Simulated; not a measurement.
# Which method gave which barrier?

Saddle point of CH2OS2, closed shell (CH₂OS₂ ([OH][C]([S])[SH]) → CH₂OS₂ ([O][C]([SH])[SH]); bonds formed: H1–S5; bonds broken: H1–O2), PBE0-D4/def2-TZVP structure:

```csv
atom,x (Å),y (Å),z (Å)
H1,1.1812,-0.3989,-1.1406
O2,0.1268,-0.9812,-0.5675
C3,0.1078,0.1547,-0.0135
S4,-1.0663,0.6328,1.1590
S5,1.3779,1.1304,-0.5738
H6,-1.7274,-0.5378,1.1363
```

Basis: def2-TZVPP, with def2-QZVPP for the basis limit; cores frozen in the correlated methods. B3LYP uses VWN-RPA correlation. Extrapolation: Hartree–Fock as exp(−7.88 √X), correlation as X^−2.97. Four methods, as single points on the PBE0-D4 structures, gave these electronic barriers from the start structure: 0.890, 1.221, 1.434, 1.751 eV.

(1) The methods were, in alphabetical order, B3LYP-D4, BHLYP-D4, HF, SPW92. Which gave which? (A judgement: the text doesn't fix the answer.)

The T1 diagnostic stays at or below 0.020.

Results:

(1) The calculation gives: SPW92 0.890; B3LYP-D4 1.221; BHLYP-D4 1.434; HF 1.751 eV. For comparison, CCSD(T) at an estimated basis limit (MP2 extrapolated from triple and quadruple zeta, plus CCSD(T) − MP2 in triple zeta) gives 1.244 eV.

Labels in which every atom is bracketed show which atoms are joined, not bond orders.

For scale, one of the runs: CCSD(T)/def2-TZVPP, 174 basis functions, launched by `dft run in.yaml --threads 2 --pin off --events-out ev --progress --plain --max-ram 4352MiB`. The run took 23 s on 2 CPU threads of an Intel Xeon Platinum 8488C (shared host), with 1.5 GiB of host memory at its peak.
